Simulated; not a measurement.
# CH3FS: interaction energy of a dimer with the counterpoise correction

How strongly do two molecules of CH3FS bind, and how much of that is basis error? Aim: the interaction energy of a dimer with the counterpoise correction, for CH3FS, run from a script. SMILES: FCS.

Program: an electronic-structure code, driven from Python. Level of theory: r2SCAN+D3(BJ)/def2-SVPD. These are calculated values, not measurements.

## (1) The structure

Bond lengths: F1–C2 1.358 Å, C2–S3 1.806 Å, C2–H4 1.133 Å, C2–H5 1.098 Å, S3–H6 1.377 Å. Angles: F1–C2–S3 111.2°, F1–C2–H4 102.1°, F1–C2–H5 108.7°, S3–C2–H4 111.7°, S3–C2–H5 110.5°, H4–C2–H5 112.2°, C2–S3–H6 94.7°.

No structure file is read: the coordinates are typed or built in the script.

## (2) The script

run_dimer.py reads:

```python
import dft as az

FIRST = [
    ("F", (0.6948, 0.1766, -1.2028)),
    ("C", (-0.0707, -0.4154, -0.2499)),
    ("S", (-0.8165, 0.8114, 0.8453)),
    ("H", (0.6847, -1.0607, 0.2957)),
    ("H", (-0.8481, -1.0137, -0.7436)),
    ("H", (0.3558, 1.502, 1.0554)),
]
SECOND = [
    ("F", (-3.9368, 2.447, -1.1092)),
    ("C", (-2.8003, 1.7258, -0.9276)),
    ("S", (-2.5837, 0.5049, -2.2403)),
    ("H", (-2.9881, 1.2338, 0.0761)),
    ("H", (-1.9461, 2.4153, -0.8986)),
    ("H", (-3.8725, 0.027, -2.1631)),
]

def energy(atoms, ghosts=()):
    molecule = az.Crystal.molecule()
    for symbol, xyz in atoms:
        molecule = molecule.atom(symbol, xyz)
    calc = (
        molecule.calculation()
        .basis(gaussian="def2-SVPD")
        .functional("r2SCAN", dispersion="d3bj")
    )
    deck = calc.input()
    if ghosts:
        deck = deck.set(az.key.basis.gaussian.ghost_atoms, [{"symbol": s, "position_ang": list(xyz)} for s, xyz in ghosts])
    return az.Session.from_dict(deck).plan().execute().report["free_energy_ev"]

both = energy(FIRST + SECOND)
alone = energy(FIRST) + energy(SECOND)
ghosted = energy(FIRST, SECOND) + energy(SECOND, FIRST)
print(f"dimer {both:.6f} eV")
print(f"interaction, uncorrected   {23.060548 * (both - alone):8.3f} kcal/mol")
print(f"interaction, counterpoise  {23.060548 * (both - ghosted):8.3f} kcal/mol")
print(f"basis-set superposition    {23.060548 * (alone - ghosted):8.3f} kcal/mol")
```

## (3) The run

Run with:

```console
> python run_dimer.py
```

Output:

```text
DeckWarning: the engine holds no damping parameters fitted to this dispersion correction and functional, so the run takes those fitted to r2scan beside the three-body term, which d3bj leaves out (hamiltonian.dispersion, under Limitations)
dimer -29258.349415 eV
interaction, uncorrected      5.761 kcal/mol
interaction, counterpoise     7.538 kcal/mol
basis-set superposition       1.777 kcal/mol
```

(Warnings from the package without file and line.)

Run time: 80 s. Hardware: 1 thread of Arm Neoverse N1, shared host; peak memory 0.35 GiB.

## (4) The engine's runs

From the records of these 5 runs:

```
run    system  ghost atoms  energy (eV)  SCF cycles  CPU time (s)
  1  C2H6F2S2      not set  -29258.3494          18            30
  2     CH3FS      not set  -14629.2996          16             6
  3     CH3FS      not set  -14629.2997          16             6
  4     CH3FS  a list of 6  -14629.3431          16            19
  5     CH3FS  a list of 6  -14629.3331          16            18
```

Totals carry meaning only in balanced differences at one level of theory.

## (5) Summary of results

| quantity | value |
| --- | --- |
| interaction energy, uncorrected | 5.761 kcal/mol |
| interaction energy, counterpoise | 7.538 kcal/mol |
| runs compared | 5 |

In words: The pair is unbound at this geometry and level. Uncorrected it is 5.761 kcal/mol, with the counterpoise correction 7.538 kcal/mol; the difference, 1.777 kcal/mol, is the superposition error. In this basis both values are repulsive. The dimer is a generated trial pose of unrelaxed monomers, not a minimum, so the figure is no binding energy, and the basis set is small. A dispersion term here runs with damping parameters fitted for another variant or functional.
